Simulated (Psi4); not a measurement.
Psi4 input (wB97X-D/6-31G*):

```
memory 1500 MB

molecule {
-1 1
C    -0.15861997   -0.44840327    0.84420222
N    -0.05110176    0.87639105    0.02017386
C    -0.06304151   -0.43537575   -0.65724438
H     0.92160219    1.19925050   -0.01676903
H    -0.95121643   -0.63771648   -1.26523745
H     0.86217217   -0.68803607    1.21639129
H     0.85512331   -0.70556113   -1.19734895
symmetry c1
no_reorient
no_com
}

set {
  basis 6-31G*
  reference rks
  scf_type pk
  dft_radial_points 99
  dft_spherical_points 590
  e_convergence 1e-8
  d_convergence 1e-7
  maxiter 150
}

e = energy('wb97x-d')
print_out(f'\nFINAL {e:.10f} DIPOLE {variable("CURRENT DIPOLE")[0]:.6f} {variable("CURRENT DIPOLE")[1]:.6f} {variable("CURRENT DIPOLE")[2]:.6f}\n')
```

From the output:

```
      31A      1.245331    32A      1.262205    33A      1.269384
      34A      1.591275    35A      1.690517    36A      1.816960
      37A      1.910653    38A      1.995711    39A      2.188873
      40A      2.294991    41A      2.308140    42A      2.389589
      43A      2.458093    44A      2.565245    45A      2.622737
      46A      2.683787    47A      2.778665    48A      2.877212
      49A      2.969943    50A      3.151648    51A      4.103718
      52A      4.544471    53A      4.711431

    Final Occupation by Irrep:
              A
    DOCC [    12 ]
    NA   [    12 ]
    NB   [    12 ]

  @RKS Final Energy:  -133.17446945181564

   => Energetics <=

    Nuclear Repulsion Energy =             67.9636062596124475
    One-Electron Energy =                -319.5175474655386552
    Two-Electron Energy =                 131.6459926400042946
    DFT Exchange-Correlation Energy =     -13.2652336653839438
    Empirical Dispersion Energy =          -0.0012872205097680
    VV10 Nonlocal Energy =                  0.0000000000000000
    Total Energy =                       -133.1744694518156109

Computation Completed

Properties will be evaluated at   0.000000,   0.000000,   0.000000 [a0]

Properties computed using the SCF density matrix

 Multipole Moments:

 ------------------------------------------------------------------------------------
     Multipole            Electronic (a.u.)      Nuclear  (a.u.)        Total (a.u.)
 ------------------------------------------------------------------------------------

 L = 1.  Multiply by 2.5417464519 to convert [e a0] to [Debye]
 Dipole X            :          1.0236005            0.0000001            1.0236006
 Dipole Y            :          0.1453366            0.0000001            0.1453367
 Dipole Z            :         -1.0987315           -0.0000002           -1.0987316
 Magnitude           :                                                    1.5086723

 ------------------------------------------------------------------------------------

FINAL -133.1744694518 DIPOLE 1.023601 0.145337 -1.098732

*** Psi4 exiting successfully. Buy a developer a beer!
```

The dipole moment of an ion depends on the origin.

The geometry given is a B3LYP-D3(BJ)/def2-TZVP minimum.
